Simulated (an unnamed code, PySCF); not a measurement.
Dimer: CH4O (SMILES CO) (first 6 atoms) with CH4O (SMILES CO); geometry from B3LYP-D3(BJ)/def2-TZVP, rigid monomers moved along the line of their centres of mass till O2···H12 is 2.16 Å.
(charge 0, multiplicity 1):
```tsv
atom	x (Å)	y (Å)	z (Å)
C	0.6797	0.1544	-0.0606
O	-0.5137	0.2117	0.7240
H	1.0178	-0.8747	-0.2069
H	1.4433	0.6947	0.4946
H	0.5400	0.6363	-1.0319
H	-1.2129	-0.2705	0.2708
C	0.5201	0.1357	4.4373
O	0.4189	-0.9002	3.4794
H	1.1187	0.9812	4.0756
H	1.0140	-0.2773	5.3172
H	-0.4618	0.5164	4.7435
H	-0.0063	-0.5421	2.6837
```

Counterpoise-corrected where a basis set is named; no monomer relaxation.

Frozen-core correlation.

Programs: unnamed code; PySCF for the dispersion terms. Each number belongs to the level named beside it.

PBE/def2-TZVPPD gives -4.65 kcal/mol for the interaction energy.

Q: Where do these levels fall relative to PBE: PBE-D3(BJ)/def2-TZVPPD, r2SCAN/def2-TZVPPD, B3LYP/def2-TZVPPD, wB97M-V/def2-TZVPPD, MP2/aug-cc-pVDZ, CCSD(T)/aug-cc-pVDZ.

A: PBE-D3(BJ)/def2-TZVPPD -0.76; r2SCAN/def2-TZVPPD -0.31; B3LYP/def2-TZVPPD 0.45; wB97M-V/def2-TZVPPD -0.50; MP2/aug-cc-pVDZ -0.23; CCSD(T)/aug-cc-pVDZ -0.22 kcal/mol. 1 of 6 lie above PBE; the widest gap is to PBE-D3(BJ)/def2-TZVPPD.
